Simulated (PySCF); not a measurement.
Theory: delta-SCF UKS SCAN, pcX-2 on the ionised atom, pcseg-1 elsewhere, spin-free X2C in PySCF. Geometries: GFN2-xTB; isolated species, one conformer each. Values against the vacuum level.

Question: Order these sites by rising C 1s binding energy.
A. C2 in `[O:1]=[C:2]1[CH2:3][CH2:4][CH2:5][CH2:6]1`
B. C1 in `[cH:1]1[cH:2][cH:3][p-:4][cH:5]1`
C. C2 in `[CH2:1]=[CH:2]/[CH:3]=[CH:4]\[CH2:5][OH:6]`
D. C3 in `[CH2:1]=[C:2]([CH3:3])[C:4]([CH3:5])=[O:6]`

Answer: B (284.21 eV), C (290.66 eV), D (291.07 eV), A (293.20 eV).

The highest is bonded to O (double bond) and 2 C, the lowest to 2 C (aromatic in the SMILES) and H in a species of charge -1; the range is 8.99 eV.

Question: Order these sites by rising O 1s binding energy.
A. Oxygen in `C/C=C1\C[C@H]1O`
B. Oxygen in `C=C(C)C(C)=O`
C. Oxygen in `O=C1CCCC1`

Answer: B (537.14 eV), C (537.58 eV), A (538.61 eV).

From the lowest up, the atoms are bonded to: C (double bond) (537.14); C (double bond) (537.58); C and H (538.61).

1 of these hole states is spin-contaminated (⟨S²⟩ 0.91, against 0.75; counted from 0.85) and less certain. The basis sets have no added diffuse functions, a weakness for anions.

Cost: 5 timed runs behind this (inputs of 9 to 14 atoms) took 19 s to 3.4 min of wall time each (median 58 s), on one thread of Arm Neoverse V1 (where recorded). Some hosts were shared with other jobs.
